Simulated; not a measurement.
The gradient vanishes at this geometry of BH3.

```xyz
4

B      0.0000     0.0000     0.0000
H     -0.5941     0.0000     1.0291
H     -0.5941     0.0000    -1.0291
H      1.1883     0.0000     0.0000
```
Charge 0, spin multiplicity 1.

Q: Is this stationary point a minimum or a saddle point for Hartree-Fock/def2-TZVP, restricted? Give the evidence from the Hessian.

A: Minimum. Harmonic wavenumbers (cm⁻¹): 1222, 1291, 1291, 2640, 2758, 2758.
